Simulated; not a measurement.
Species: difluoroborane, sum formula BHF₂ (charge 0, singlet). 
Structure (B3LYP-D3(BJ)/def2-TZVP minimum search):
SMILES: FBF
```xyz
4

B     -0.0358     0.4575    -0.0086
F      1.1436    -0.1299     0.0131
F     -1.1094    -0.3065    -0.0048
H     -0.1284     1.6405    -0.0310
```
Charge 0, spin multiplicity 1.

Basis-set convergence of Hartree-Fock and CCSD correlation energies (hartree) with the program. Valence correlation only, unless marked. Spin-orbit coupling is left out. No relativistic terms.

```csv
basis,functions,E(HF),"E(corr, CCSD)"
cc-pVDZ,47,-224.26659,-0.46900
cc-pVTZ,104,-224.35366,-0.60713
cc-pVQZ,195,-224.37207,-0.65672
```

Extrapolating the two largest sets (X = 3 and 4) as X^-3: E(corr) = (64·(-0.65672) - 27·(-0.60713))/37 = -0.6929 Eh, an estimate of the basis-set limit. The largest set recovers 94.8 % of it, the smallest 67.7 %.
